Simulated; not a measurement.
Program: an electronic-structure code. Geometries: PBE0-D4/def2-TZVP. ΔE: electronic, gas phase. CBS: MP2 limit from def2 TZ/QZ plus the TZ coupled-cluster correction, frozen cores. This one scheme is used for every species, atoms too. For atomizations the MP2-based limit and the directly extrapolated one differ by several kJ/mol either way, and by 10 to 25 for some Ge, Se and Sn compounds, so smaller differences from it don't rank the levels. Functionals use def2-TZVPP. B3LYP here is the variant with VWN-RPA as its local correlation; programs differ in this. Open shells (•) are unrestricted, without spin–orbit coupling. Spin–orbit coupling would lower the free atoms: a little for C, Si.

Consider the atomization: `CC(C)(C)[SiH3]` → 4 C• + 12 H• + Si•.

`CC(C)(C)[SiH3]`:

Cartesian coordinates in Å:
```
C 0.206 -0.256 -1.532
C 0.033 -0.101 -0.022
C 1.365 -0.361 0.680
C -1.018 -1.090 0.481
Si -0.538 1.662 0.361
H 0.956 0.436 -1.928
H 0.537 -1.273 -1.772
H -0.730 -0.079 -2.069
H 1.277 -0.262 1.766
H 2.143 0.328 0.342
H 1.711 -1.380 0.469
H -1.986 -0.935 -0.004
H -1.167 -1.009 1.562
H -0.702 -2.118 0.268
H 0.468 2.650 -0.119
H -1.837 1.945 -0.312
H -0.717 1.843 1.829
```

(1) What is ΔE at CCSD(T)/CBS? (Best estimate.)

(2) What do these levels give: B3LYP-D4, r2SCAN, r2SCAN0, CAM-B3LYP, CCSD(T)/def2-SVP, MP2/def2-TZVPP? (Best estimate.)

Largest T1 diagnostic among the species: 0.012.

Answers

(1) Computed: +1510.2 kcal/mol.

(2) The program gave: B3LYP-D4 1510.5, r2SCAN 1508.2, r2SCAN0 1498.8, CAM-B3LYP 1508.5, CCSD(T)/def2-SVP 1449.7, MP2/def2-TZVPP 1484.9 kcal/mol.

Leaving LDA and LC-ωPBE aside and taking each functional with its dispersion term where it has one, the values, not all of them listed here, spread over 37.2 kcal/mol, from BHLYP-D4 to PBE-D4. LDA lies +177.5 kcal/mol from PBE without D4, its usual overbinding. From r2SCAN to r2SCAN0 (25 % exact exchange), in def2-TZVPP and without D4, ΔE moves by −9.5 kcal/mol: exact exchange takes away binding that semilocal exchange gives to molecules. At CCSD(T), def2-SVP lies −60.5 kcal/mol from the extrapolated value and def2-TZVPP −30.6 kcal/mol: correlation converges slowly with the basis, and small sets miss more of it in the bonded molecule than in its fragments.

Wall-clock times of runs on species here (17 atoms): LC-wPBE/def2-TZVPP single point, 2.3 s; PBE-D4/def2-TZVPP single point, 2.4 s; PBE0-D4/def2-TZVPP single point, 2.8 s; CCSD(T)/def2-SVP single point, 4.4 s; PBE0-D4/def2-TZVP relaxation, 15 s; CCSD(T)/def2-TZVPP single point, 4.3 min. They ran on 4 threads of Intel Xeon 6975P-C. The hosts were shared, and the program was a development build.
